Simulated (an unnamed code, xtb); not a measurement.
Homolysis of single bonds, series allyl-X. Gas-phase values, no solvent. One relaxed conformer stands for each flexible species; it need not be the lowest. Strings in code marks are SMILES.

Quantity: homolytic bond dissociation enthalpy at 298 K (no spin–orbit term), in kJ/mol. Enthalpy corrections at 298 K come from GFN2-xTB frequencies (xtb).

A: C–S bond of `C=CCSC` (C–C–C–S torsion 113°, C–C–S–C torsion -66°), giving `C[S]` and `[CH2]C=C`
B: C–C bond of `C=CCCO`, giving `[CH2]C=C` and `[CH2]O`
C: C–O bond of `C=CCO` (C–C–C–O torsion 123°, C–C–O–H torsion -56°), giving `[CH2]C=C` and `[OH]`
D: B–C bond of `BCC=C`, giving `[BH2]` and `[CH2]C=C`
E: C–N bond of `C=CCN`, giving `[CH2]C=C` and `[NH2]`
F: C–Se bond of `C=CC[SeH]` (C–C–C–Se torsion -114°, C–C–Se–H torsion -71°), giving `[CH2]C=C` and `[SeH]`

Q: Order them by homolytic bond dissociation enthalpy at 298 K (no spin–orbit term) (lowest first) at the level frozen-core CCSD(T)/cc-pVTZ // PBE0-D4/def2-TZVP (unnamed code).

A: F (217.5 kJ/mol), A (244.6 kJ/mol), E (293.6 kJ/mol), B (305.3 kJ/mol), C (327.9 kJ/mol), D (366.7 kJ/mol)
